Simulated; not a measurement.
Input file:

```yaml
crystal:
  periodic: [false, false, false]
  atoms:
    - { symbol: B, position_ang: [0.0, 0.000739, -0.386719] }
    - { symbol: Cl, position_ang: [0.0, -0.000128, 2.656666] }
    - { symbol: H, position_ang: [1.113749, -0.000326, -0.816383] }
    - { symbol: H, position_ang: [-1.113749, -0.000326, -0.816382] }
    - { symbol: Cl, position_ang: [0.0, 4.2e-05, 4.732818] }
magnetization:
  spin_polarized: true
  initial_magnetization: 1
basis:
  gaussian: { orbitals: "6-31G*" }
hamiltonian:
  xc: revpbe
  dispersion: d4
relax:
  f_tol: 0.03
  max_steps: 50
```

Run as:

```bash
$ dft run input.yaml --threads 2 --pin off --max-ram 3072MiB --backend cpu --events-out ev --progress --plain --runs-dir out
```

Hardware: 2 threads of Arm Neoverse V2 (shared host).

Roughly how long does this run take, and how much memory?

33 s, with a peak of 0.13 GiB, for 22 ionic steps.
